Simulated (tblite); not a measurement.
All values are computed: GFN2-xTB (tblite) harmonic vibrations without scaling, gas phase. The method is semi-empirical: single wavenumbers can be off by several per cent or more. Modes of hydrogen on silicon can be 10 to 20 % off. One conformer each. Open shells enter through the occupations alone, without spin polarisation, and single modes of such species can be off by tens of per cent. Thermal functions are those of the rigid rotor and harmonic oscillator, without mixing of conformers.

**Question.** Order these by their ideal-gas entropy at 298.15 K and 1 bar, highest first (J/(mol K)).
A. `CO[SiH]N` [radical]
B. `O=c1ccc2ccccc2o1`
C. `C[CH]C1=C[S@@](=O)[C@H](F)C1` [radical]
D. `C=C[C@H]1[CH][S@@](=O)[C@H](F)C1` [radical]
E. `O=CC1=CC2=CC(O)=CC2=C1`

**Answer.** C (420.1), D (415.9), E (391.7), B (369.1), A (337.0).

| SMILES | atoms | mass (u) | symmetry number | modes under 300 cm⁻¹ | ZPE (kJ/mol) | S translation (J/(mol K)) | S rotation | S vibration | S spin | S | Cp |
| --- | --- | --- | --- | --- | --- | --- | --- | --- | --- | --- | --- |
| C[CH]C1=C[S@@](=O)[C@H](F)C1 | 17 | 147.03 | 1 | 7 | 327.2 | 171.1 | 123.6 | 119.7 | 5.8 | 420.1 | 156.2 |
| C=C[C@H]1[CH][S@@](=O)[C@H](F)C1 | 17 | 147.03 | 1 | 7 | 326.8 | 171.1 | 123.7 | 115.4 | 5.8 | 415.9 | 156.1 |
| O=CC1=CC2=CC(O)=CC2=C1 | 17 | 146.04 | 1 | 5 | 313.9 | 171.0 | 124.7 | 96.0 | 0.0 | 391.7 | 156.3 |
| O=c1ccc2ccccc2o1 | 17 | 146.04 | 1 | 4 | 323.2 | 171.0 | 123.9 | 74.2 | 0.0 | 369.1 | 143.8 |
| CO[SiH]N | 10 | 76.02 | 1 | 4 | 194.0 | 162.9 | 105.0 | 63.3 | 5.8 | 337.0 | 97.8 |

Entropies and Cp are for 298.15 K and 1 bar.

Run times: 5 timed runs behind this (GFN2-xTB harmonic vibrations; inputs of 10 to 17 atoms) took 0.24 to 0.9 s of wall time each (median 0.63 s), on 1 to 2 threads of various AMD EPYC, Arm Neoverse and Intel Xeon processors. The hosts were shared with other jobs.
